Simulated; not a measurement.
Job for the program: R-B2PLYP/def2-TZVPPD on CH2O2 (SMILES O=CO) with ghost functions. Files ending in .json are basis or fitting sets from the Basis Set Exchange.

Input:
```yaml
crystal:
  periodic: [false, false, false]
  atoms:
    - {symbol: O, position_ang: [-0.68993139, -0.78367052, 2.61713479]}
    - {symbol: C, position_ang: [-0.10858271, -0.03410078, 3.37464688]}
    - {symbol: O, position_ang: [0.79193193, 0.86715105, 3.02655266]}
    - {symbol: H, position_ang: [-0.27937249, -0.03180494, 4.45535758]}
    - {symbol: H, position_ang: [0.91964491, 0.83744388, 2.05180507]}
basis:
  gaussian:
    orbitals: def2-TZVPPD.json
    ghost_atoms:
      - {symbol: F, position_ang: [0.39017373, 0.00140340, 0.46205031]}
      - {symbol: H, position_ang: [-0.15532494, -0.47250319, 1.09499187]}
hamiltonian:
  xc: {name: B2PLYP}
magnetization: {spin_polarized: false}
correlation: {electrons: outside_noble_gas}
scf: {lower_state_search: off}
```

It printed:

```
WARN dft: RAYON_NUM_THREADS=1 ignored (pool sized by the plan → 1); use --threads N
Functional definition: B2PLYP
these checks for a lower state are left out or cut short: stability, starts, cluster_reference, orbital_swaps, neighbouring_geometries, increment
integrals: 0.36 GiB planned
1261 factors; integrals over basis functions are off by at most 1.2e-3 eV
mean field: 0.89 GiB planned
mean field evaluation 1: about -5153.2135 eV, gradient 4.8e1 eV
mean field evaluation 2: about -5153.2129 eV, gradient 4.8e1 eV
mean field evaluation 4: about -5156.8485 eV, gradient 8.0e0 eV
mean field evaluation 8: about -5156.9598 eV, gradient 6.3e-1 eV
mean field evaluation 16: about -5156.9607 eV, gradient 2.9e-5 eV
mean field -5156.96074106 eV, -189.5148117205 hartree, gradient 6.3e-6 eV, S^2 0.000000; 0 other end points of the search recorded, 0 dependent functions left out
3 core orbitals not correlated
reference -5156.96088579 eV, -189.5148170393 hartree; 9, 9 occupied and 196, 196 virtual orbitals, 1261 factors
second order -20.91412398 eV of doubles, -0.00000000 eV of singles
Total energy: -5162.60769927 eV, -189.7223336070 hartree
Checks for a lower state left out: stability, starts, cluster_reference, orbital_swaps, neighbouring_geometries, increment
```

The calculation finished and met its thresholds.

Cost: very roughly 5 core-seconds.
